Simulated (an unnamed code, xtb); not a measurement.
Breaking the C1–H2 bond in CH2 (SMILES [CH2]) (multiplicity 3 held, fragments rigid). Energies count from the point at 1.078 Å.
Geometry at that point (charge 0, multiplicity 3):
```xyz
3

C     -0.0004     0.1031     0.0000
H     -0.9952    -0.3128     0.0000
H      0.9974    -0.3058     0.0000
```

```json
[
 {"level": "GFN2-xTB", "energy at R = 3.450 Å (kcal/mol)": "102.60", "minus FCI/cc-pVDZ": "-0.43", "cost": "-"},
 {"level": "U-HF/cc-pVDZ", "energy at R = 3.450 Å (kcal/mol)": "91.64", "minus FCI/cc-pVDZ": "-11.40", "cost": "-"},
 {"level": "U-MP2/cc-pVDZ", "energy at R = 3.450 Å (kcal/mol)": "111.74", "minus FCI/cc-pVDZ": "8.71", "cost": "-"},
 {"level": "U-SCS-MP2/cc-pVDZ", "energy at R = 3.450 Å (kcal/mol)": "115.03", "minus FCI/cc-pVDZ": "11.99", "cost": "-"},
 {"level": "U-CCSD/cc-pVDZ", "energy at R = 3.450 Å (kcal/mol)": "114.48", "minus FCI/cc-pVDZ": "11.44", "cost": "-"},
 {"level": "U-CCSD(T)/cc-pVDZ", "energy at R = 3.450 Å (kcal/mol)": "114.89", "minus FCI/cc-pVDZ": "11.85", "cost": "-"},
 {"level": "CASSCF(4,4)/cc-pVDZ", "energy at R = 3.450 Å (kcal/mol)": "94.14", "minus FCI/cc-pVDZ": "-8.90", "cost": "-"},
 {"level": "SC-NEVPT2 on CASSCF(4,4)/cc-pVDZ", "energy at R = 3.450 Å (kcal/mol)": "102.36", "minus FCI/cc-pVDZ": "-0.68", "cost": "×1"},
 {"level": "FIC-NEVPT4(SD) on CASSCF(4,4)/cc-pVDZ", "energy at R = 3.450 Å (kcal/mol)": "103.03", "minus FCI/cc-pVDZ": "-0.01", "cost": "×2"},
 {"level": "FIC-MRCISD on CASSCF(4,4)/cc-pVDZ", "energy at R = 3.450 Å (kcal/mol)": "102.24", "minus FCI/cc-pVDZ": "-0.80", "cost": "-"},
 {"level": "FIC-MRCISD+Q on CASSCF(4,4)/cc-pVDZ", "energy at R = 3.450 Å (kcal/mol)": "102.72", "minus FCI/cc-pVDZ": "-0.32", "cost": "×2"},
 {"level": "FCI/cc-pVDZ", "energy at R = 3.450 Å (kcal/mol)": "103.04", "minus FCI/cc-pVDZ": "0.00", "cost": "-"}
]
```

 Full CI is exact for the correlated electrons in its own basis alone.

The rows run from 91.64 (U-HF/cc-pVDZ) to 115.03 kcal/mol (U-SCS-MP2/cc-pVDZ). In cc-pVDZ the value moves U-HF 91.64, U-MP2 111.74, U-CCSD 114.48, U-CCSD(T) 114.89, a shift of 23.26 from U-HF to U-CCSD(T).

Unrestricted levels (U-) break spin symmetry where that is lower. Active spaces are followed from a long bond inwards. Full CI gives the lowest state of the spin. Curves can end on different states.

Correlated levels freeze the cores.

Doubts at one or more of the structures used: a spin-contaminated determinant (U-HF/cc-pVDZ, U-MP2/cc-pVDZ, U-SCS-MP2/cc-pVDZ, U-CCSD/cc-pVDZ, U-CCSD(T)/cc-pVDZ).

Programs: unnamed code; xtb for the GFN methods. Values without a source in brackets are computed. The GFN methods have no spin term and hold the electronic entropy of 300 K.

Costs are rough ratios of core time to SC-NEVPT2 on CASSCF(4,4)/cc-pVDZ (about 0.22 s over the structures, on one shared machine); a dash marks a level with no comparable run of its own.
